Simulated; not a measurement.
**AlP (singlet): the correlation ladder at distance Al1–P2 = 2.073 Å, 6-31G**

Aim: climb from Hartree-Fock through coupled cluster and multireference methods for AlP (singlet) at one geometry and basis, and see what each rung misses.

Method: 6-31G, core rule «outside noble gas», up to 10 orbitals frozen; program: unnamed code, Gaussian basis.

The runs, in order: UHF; CCSD(T) on RHF; CCSD(T) on UHF; BCCD(T) on RHF; CISD; CCSDT(Q) on RHF; CCSDT(Q) on UHF; CISDTQ; CCSDTQ on RHF; CCSDTQ on UHF; CASSCF and MRCISD+Q, 2 electrons in 2 orbitals; CASSCF and NEVPT2, 2 electrons in 2 orbitals; CASSCF and MRCISD+Q, 8 electrons in 8 orbitals; CASSCF and MRCISD+Q(relaxed), 8 electrons in 8 orbitals; CASSCF and NEVPT2, 8 electrons in 8 orbitals; Full CI.

22 further runs of the same task are left out: 16 that didn't finish, 6 set aside as unsound or not needed.

## 1. What is computed

The geometry derives from a PBE0/def2-TZVP stationary point (not a proven minimum). One bond is set to the value named and the two fragments are kept rigid.

2 atoms, charge 0, spin multiplicity 1.

Atoms are counted from 1 here; the program's logs count them from 0.

Bond lengths: Al1–P2 2.073 Å.

## 2. UHF

Contents of in.yaml:

```yaml
crystal:
  periodic: [false, false, false]
  atoms:
    - {symbol: Al, position_ang: [0.000000, 0.000000, 0.000000]}
    - {symbol: P, position_ang: [0.000000, 0.000000, 2.072600]}
basis:
  gaussian: {orbitals: 6-31G}
magnetization: {spin_polarized: true, initial_magnetization: 0}
hamiltonian: {xc: hf}
output: {orbitals: {seedname: orbitals}}
```

On the command line:

```bash
$ dft run in.yaml --threads 1 --pin off --events-out ev --progress --plain --max-ram 2393MiB
```

After this run come: CCSD(T) on RHF; CCSD(T) on UHF; BCCD(T) on RHF; CISD; CCSDT(Q) on RHF; CCSDT(Q) on UHF; CISDTQ; CCSDTQ on RHF; CCSDTQ on UHF; CASSCF and MRCISD+Q, 2 electrons in 2 orbitals; CASSCF and NEVPT2, 2 electrons in 2 orbitals; CASSCF and MRCISD+Q, 8 electrons in 8 orbitals; CASSCF and MRCISD+Q(relaxed), 8 electrons in 8 orbitals; CASSCF and NEVPT2, 8 electrons in 8 orbitals; Full CI.

**Question.** What will the summary of the whole plan be? Wanted: FCI below the RHF energy; RMP2 from FCI; RCCSD from FCI; RCCSD(T) from FCI; RCCSDT(Q) from FCI; NEVPT2 pair from FCI; MRCISD+Q pair from FCI; NEVPT2 valence from FCI; T1 diagnostic.

As calculated:

```
                         quantity                                                                                    value
         FCI below the RHF energy                                                                               -3.7314 eV
                    RMP2 from FCI                                                                               +745.3 meV
                   RCCSD from FCI                                                                               +257.1 meV
                RCCSD(T) from FCI                                                                                +48.9 meV
               RCCSDT(Q) from FCI                                                                                 -8.6 meV
             NEVPT2 pair from FCI                                                                               +802.9 meV
           MRCISD+Q pair from FCI                                                                               +190.2 meV
          NEVPT2 valence from FCI                                                                               +199.6 meV
levels within 1 kcal/mol (43 meV)  RCCSDT, RCCSDT(Q), RCCSDTQ, MRCISD valence, MRCISD+Q valence, MRCISD+Q(relaxed) valence
                    T1 diagnostic                                                                                    0.062
   effectively unpaired electrons                                                                                     0.43
```

RCCSD(T) misses by +48.9 meV, 1.3 % of the correlation energy. RCCSDT(Q) falls below full CI, which methods that aren't variational can do. The occupations show some static correlation. Of the multireference levels listed MRCISD+Q(relaxed) valence comes nearest in total energy (-1.1 meV), which doesn't show that its space is the better one. Coupled cluster took another determinant than the lowest Hartree-Fock one. These misses are within one basis, not against nature.

Time and hardware: 16 timed runs behind this (inputs of 2 atoms) took 0.51 to 41 s of wall time each (median 2 s), on one thread of Arm Neoverse V2. Among them: BCCD(T)/6-31G, 1.2 s; CCSD(T)/6-31G (2 runs), 1.4 to 3.7 s each; CCSDT(Q)/6-31G (2 runs), 1.8 to 6.5 s each; CCSDTQ/6-31G (2 runs), 3.9 to 41 s each. Each time covers all that its run computed. The hosts were shared, and the program was a development build.
